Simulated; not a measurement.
Program: an electronic-structure code.

Input file:

```yaml
crystal:
  periodic: [false, false, false]
  atoms:
    - { symbol: B, position_ang: [-1.425908, 0.519328, -0.61891] }
    - { symbol: C, position_ang: [0.079769, 0.351127, -0.306839] }
    - { symbol: C, position_ang: [0.503997, -0.731445, 0.689876] }
    - { symbol: H, position_ang: [-1.915272, 1.309839, -1.373468] }
    - { symbol: H, position_ang: [0.584094, 0.203493, -1.276959] }
    - { symbol: H, position_ang: [0.436704, 1.341865, 0.023036] }
    - { symbol: H, position_ang: [1.589791, -0.752152, 0.828776] }
    - { symbol: H, position_ang: [0.191252, -1.722712, 0.34886] }
    - { symbol: H, position_ang: [0.044172, -0.565542, 1.668529] }
magnetization:
  spin_polarized: true
  initial_magnetization: 1
basis:
  gaussian: { orbitals: "6-31G*" }
hamiltonian:
  xc: cam_b3lyp
neb:
  order_check: false
  images: 7
  f_tol: 0.05
  max_iterations: 8
  initial_path: linear
  final_atoms:
    - { symbol: B, position_ang: [-1.425908, 0.519328, -0.61891] }
    - { symbol: C, position_ang: [0.079769, 0.351127, -0.306839] }
    - { symbol: C, position_ang: [0.503997, -0.731445, 0.689876] }
    - { symbol: H, position_ang: [-1.915272, 1.309839, -1.373468] }
    - { symbol: H, position_ang: [0.584094, 0.203493, -1.276959] }
    - { symbol: H, position_ang: [0.436704, 1.341865, 0.023036] }
    - { symbol: H, position_ang: [1.589791, -0.752152, 0.828776] }
    - { symbol: H, position_ang: [0.191252, -1.722712, 0.34886] }
    - { symbol: H, position_ang: [0.044172, -0.565542, 1.668529] }
```

Launched with:

```bash
$ dft run input.yaml --threads 1 --pin off --max-ram 2048MiB --backend cpu --events-out ev --progress --plain --runs-dir out
```

Problem. What does the program answer?

Solution. The input was rejected before any iteration.

```
Error: invalid value for `neb.final_atoms`: is identical to crystal.atoms — the two endpoints must differ for a path to exist
```

Cost: the CAM-B3LYP/6-31G* path search behind this (9 atoms in its input) lasted 0.08 s of wall time on one thread of AMD EPYC (Zen 3). The host was shared, and the program was a development build.
